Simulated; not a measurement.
## Structure relaxation of Te2O3

Computed with an electronic-structure code, DFT PBE, scalar-relativistic, plane waves, PAW. Cutoff 420 eV, Γ-centred k mesh, Gaussian smearing, no spin polarisation in the final step.

The start puts Te2O3 on the corundum structure type (R-3c, No. 167), with Te in place of Al, at a guessed volume.

```xyz
10
Lattice="3.0566 1.7647 5.5635 -3.0566 1.7647 5.5635 0.0000 -3.5295 5.5635" Properties=species:S:1:pos:R:3 pbc="T T T"
Te    0.0000    0.0000   14.2232
Te    0.0000    0.0000   10.8124
Te    0.0000    0.0000    2.4672
Te    0.0000    0.0000    5.8780
O    -1.1844   -1.7647    6.9543
O     2.1205   -0.1434    6.9543
O    -0.9361    1.9081    6.9543
O     1.1844    1.7647    9.7361
O    -2.1205    0.1434    9.7361
O     0.9361   -1.9081    9.7361
```

Cell and atoms relax at zero pressure; the relaxation can't lower the symmetry of the start. After a coarse first stage the cell is made exact in the group found at 0.06 Å.

Formation energies are uncorrected and refer to the elements' standard structures at the same level (O₂ as a molecule).

Which crystal results?

It keeps R-3c (No. 167), but not the shape of the type it started on. Conventional cell: a = 6.482 Å, c = 14.308 Å. Te has 3 O at 2.08 Å; O is coordinated by 2 Te at 2.08 Å.

Space group R-3c:H (No. 167). a = 6.482 Å, b = 6.482 Å, c = 14.308 Å, α = 90.00°, β = 90.00°, γ = 120.00°
```csv
atom,site,symmetry,x,y,z
Te,12c,3.,0.3333,0.6667,0.5646
O,18e,.2,0.0340,0.3333,0.0833
```

What are its volume, energy, density and gap?

The volume per atom is 17.35 Å³. The density is 5.80 g/cm³, the energy over the elements is -0.527 eV/atom and the gap on the 6×6×6 mesh is 0.28 eV.

The final run used a 6×6×6 mesh on its 10-atom cell and 0.02 eV smearing. Spin–orbit coupling is left out. Symmetry constrained the relaxation, so the result can be a saddle point.

Cost: 3 runs of about 4.1 core-minutes in all, on Arm Neoverse V1 (shared hosts).